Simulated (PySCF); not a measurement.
Molecule: 5-methyl-isothiazole (n1ccc(C)s1, C$_{4}$H$_{5}$NS).

Geometry:
```tsv
atom	x (Å)	y (Å)	z (Å)
C1	-1.701	0.385	0.348
C2	-0.236	0.117	0.275
C3	0.509	-0.338	-0.788
C4	1.883	-0.440	-0.436
N5	2.207	-0.100	0.789
S6	0.838	0.370	1.597
H7	-2.153	-0.069	1.242
H8	-1.908	1.466	0.386
H9	-2.207	-0.026	-0.537
H10	0.093	-0.587	-1.765
H11	2.675	-0.779	-1.110
```

Geometry PBE0-D3(BJ)/def2-SVP throughout; GIAO in PySCF 2.14, gas phase, one conformer, non-relativistic; equivalent atoms averaged; functional PBE0.

Q: How do the absolute shieldings σ depend on the basis set? (ppm; last column core-seconds on shared hosts with different chips, so compare them loosely)

A: 
| basis set | functions | C2 | C4 | C3 | C1 | N5 | S6 | H11 | H10 | H7/H8/H9 | core-s |
| --- | --- | --- | --- | --- | --- | --- | --- | --- | --- | --- | --- |
| STO-3G | 39 | 93.6 | 111.9 | 129.7 | 213.2 | 10.8 | 394.9 | 24.48 | 26.36 | 30.57 | 2.8 |
| 6-31G | 68 | 34.0 | 49.0 | 81.4 | 183.7 | -78.9 | 186.8 | 24.07 | 25.53 | 29.82 | 5.7 |
| pcSseg-0 | 68 | 14.3 | 24.0 | 61.6 | 175.5 | -128.3 | 120.5 | 24.35 | 25.90 | 29.91 | 7.6 |
| 6-31G* | 98 | 34.2 | 46.7 | 77.6 | 179.6 | -47.3 | 162.7 | 23.92 | 25.30 | 29.47 | 7.9 |
| def2-SVP | 113 | 28.5 | 42.7 | 74.1 | 180.4 | -62.9 | 179.7 | 23.46 | 24.71 | 28.92 | 8.6 |
| cc-pVDZ | 113 | 29.6 | 44.3 | 75.4 | 181.7 | -58.5 | 180.6 | 23.21 | 24.61 | 28.77 | 15 |
| pcSseg-1 | 134 | 12.1 | 23.4 | 57.2 | 169.5 | -86.5 | 87.4 | 23.03 | 24.40 | 28.63 | 18 |
| aug-cc-pVDZ | 187 | 27.3 | 42.0 | 75.7 | 180.6 | -54.9 | 176.7 | 22.97 | 24.47 | 28.68 | 30 |
| 6-311+G(2d,p) | 200 | 15.1 | 27.3 | 61.7 | 172.6 | -73.2 | 68.2 | 23.14 | 24.59 | 28.92 | 20 |
| def2-TZVP | 222 | 12.8 | 25.8 | 60.1 | 172.2 | -76.7 | 42.7 | 23.15 | 24.56 | 28.87 | 23 |
| cc-pVTZ | 254 | 15.3 | 27.8 | 61.3 | 172.6 | -76.7 | 123.8 | 23.04 | 24.42 | 28.65 | 46 |
| IGLO-III | 269 | 6.2 | 19.8 | 54.6 | 169.2 | -84.2 | 75.3 | 23.08 | 24.53 | 28.73 | 47 |
| pcSseg-2 | 293 | 4.9 | 18.4 | 53.6 | 169.1 | -87.9 | 67.0 | 22.86 | 24.27 | 28.60 | 36 |

Q: Which nucleus moves most, in ppm?

A: S6 (aromatic ring sulfur): from 42.7 ppm with def2-TZVP to 394.9 ppm with STO-3G. The smallest spread is 1.62 ppm, at H11. Proton shifts span only some 12 ppm, so a few tenths of a ppm matter as much there as several ppm in carbon.

Q: Taking the largest basis, pcSseg-2 (293 functions), as the yardstick, rank the others by their worst heavy-atom deviation.

A: IGLO-III 8.3 ppm (269 functions), 6-311+G(2d,p) 14.8 ppm (200 functions), pcSseg-1 20.4 ppm (134 functions), def2-TZVP 24.3 ppm (222 functions), pcSseg-0 53.4 ppm (68 functions), cc-pVTZ 56.8 ppm (254 functions), 6-31G* 95.7 ppm (98 functions), aug-cc-pVDZ 109.6 ppm (187 functions), def2-SVP 112.6 ppm (113 functions), cc-pVDZ 113.6 ppm (113 functions), 6-31G 119.8 ppm (68 functions), STO-3G 327.8 ppm (39 functions).

A small basis that lands close on one nucleus may do so by chance; judge by the trend and by all nuclei.

Hardware used for the timed runs behind this: one thread of Arm Neoverse N1 (where recorded). Some machines were shared with other jobs.
